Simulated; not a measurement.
Chalcopyrite CdSnP2, treated with revPBE (PAW).

Numerical settings: plane-wave cutoff 520 eV, 8×8×8 k mesh, Fermi–Dirac smearing 0.01 eV, scalar-relativistic PAW data made under PBE.

Computed points:

| V (Å³/atom) | E − E_lowest (meV/atom) |
|---|---|
| 25.715 | 7.69 |
| 26.251 | 1.85 |
| 26.787 | 0.00 |
| 27.322 | 1.70 |
| 27.858 | 6.56 |

**Question.** Estimate the bulk modulus and its pressure derivative from these points.

**Answer.** V0 = 26.788 Å³/atom, B0 = 53.0 GPa, B′ = 4.7 (fit to the energies at full precision).

Shape and atoms are relaxed at each volume.

Note: the relaxation could not lower the start's symmetry, so the cell can be a saddle point above a distorted one; the bulk modulus comes from volumes at which shape and atoms were relaxed.

Spin–orbit coupling is not included.

Static lattice: no zero-point or thermal effects.

The result took around 28 core-minutes (rough).
